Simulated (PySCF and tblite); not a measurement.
Results of a calculation; reference values are marked as such.
C3H4O2, numbered as in [CH2:1]=[CH:2][O:3][CH:4]=[O:5].

Conformers came from 90 starts (ETKDG and KDG, MMFF94s, GFN2-xTB); geometries are PBE0-D3(BJ)/def2-SVP. Free energies are CAM-B3LYP-D3(BJ)/def2-TZVP single points with GFN2-xTB rigid-rotor and vibrational terms (modes under about 100 cm⁻¹ blended into free rotors). Symmetry numbers and mirror images are counted. Conformers within 3 kcal/mol (GFN2-xTB free energy) were kept, 8 at most. Couplings: B3LYP/pcJ-1. Couplings are for ¹³C, ¹H, ¹⁷O. Of two unlike H on one atom, a is the less shielded (PBE0/pcSseg-2). Programs: PySCF with density fitting and tblite.

Torsions listed: C1–C2–O3–C4, C2–O3–C4–O5.

```tsv
conformer	shape	weight %
1	179°, 0°	99.0
2	2°, 0°	1.0
```

(1) Give the couplings in each conformer and the averages at 298.15 K (pairs that fast motion interchanges averaged).

Answers

(1) 
```
   coupling  pairs      1      2  average (Hz)
  ¹J(C1,C2)      1   96.4   87.4          96.3
  ²J(C1,O3)      1  -11.6    4.1         -11.4
  ⁴J(C1,O5)      1   -0.7   -4.5          -0.8
 ¹J(C1,H1b)      1  175.4  168.3         175.4
 ¹J(C1,H1a)      1  170.0  181.4         170.1
  ²J(C1,H2)      1    9.8    6.7           9.8
  ¹J(C2,O3)      1   23.2   28.4          23.3
  ³J(C2,O5)      1   -2.6   -0.2          -2.6
 ²J(H1b,C2)      1    9.0    6.6           9.0
 ²J(H1a,C2)      1   -7.7   -6.6          -7.7
  ¹J(C2,H2)      1  198.8  200.7         198.8
  ³J(C2,H4)      1    5.3    8.3           5.3
  ¹J(O3,C4)      1   39.7   41.0          39.7
  ²J(O3,O5)      1   -7.5   -7.1          -7.5
 ³J(H1b,O3)      1  -12.0   -3.9         -11.9
 ³J(H1a,O3)      1   -3.5   -2.1          -3.5
  ²J(H2,O3)      1   -1.7  -25.2          -1.9
  ²J(O3,H4)      1  -45.8  -46.9         -45.8
  ¹J(C4,O5)      1   27.2   27.6          27.3
 ⁴J(H1b,C4)      1    0.6   -0.8           0.6
  ³J(H2,C4)      1    4.3   10.1           4.3
  ¹J(C4,H4)      1  241.7  239.9         241.7
  ²J(H4,O5)      1   -9.4   -9.1          -9.4
²J(H1b,H1a)      1   -0.7   -1.0          -0.7
 ³J(H1b,H2)      1    7.5    9.3           7.6
 ⁵J(H1b,H4)      1    1.8    1.7           1.8
 ³J(H1a,H2)      1   15.8   16.9          15.8
 ⁵J(H1a,H4)      1    0.9    0.7           0.9
  ⁴J(H2,H4)      1   -1.1    1.5          -1.1
```

Time and hardware: the run behind this (9 atoms in its input) took 87 s (wall time) on one thread of Arm Neoverse V2. The host was shared with other jobs.
